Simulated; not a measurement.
Basis-set extrapolation for C$_{3}$H$_{5}$FO (`C=C(F)OC`) (PBE0-D4/def2-TZVP geometry, frozen core, the Gaussian-basis code of the program). Multiplicity 1, RHF reference.

```csv
,def2-TZVPP,def2-QZVPP
HF,-290.899794,-290.912883
MP2 correlation,-0.973861,-1.048781
CCSD(T) correlation,-1.040386,not run
```

Energies in hartree. Use E(X) = E(∞) + A·exp(−7.88·√X) for Hartree–Fock and E(X) = E(∞) + B·X^(−2.97) for correlation, with X = 3 and 4, and add CCSD(T) minus MP2 of the smaller set to the MP2 limit.

What is the CCSD(T) energy at the basis-set limit?

HF limit: -290.912883 + (-0.013089) × 0.13774 = -290.91469. MP2 limit: -1.048781 + (-0.074920) × 0.74074 = -1.10428. Higher-order term: -1.040386 − (-0.973861) = -0.06653. Total: -292.08550 hartree, 381.5 kJ/mol below CCSD(T)/def2-TZVPP.

Wall-clock time of a run on this molecule: PBE0-D4/def2-TZVP vibrational analysis, 99 s. It ran on 4 threads of Intel Xeon Platinum 8259CL. Shared host; development build.
